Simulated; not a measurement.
# How the lattice parameter c of Zr (model structure, P6/mmm, No. 191, 3 atoms in the cell) moves with the method

No measured value is used here.

| level (code) | value (Å) |
|---|---|
| LDA | 3.079 |
| PBE | 3.145 |
| PBEsol | 3.107 |
| r²SCAN | 3.155 |
| HSE06 | 3.159 |

HSE06: exact exchange on metals is sensitive to the k mesh and can open a false gap. K meshes differ between the levels. The program's density-functional and Hartree–Fock values are scalar-relativistic unless marked +SOC, with PAW data made under PBE.

A model structure was made by putting elements into a prototype or built by hand; it is no filed structure, need not be a known phase, and can be a saddle point held by its symmetry.

The program is an electronic-structure code.
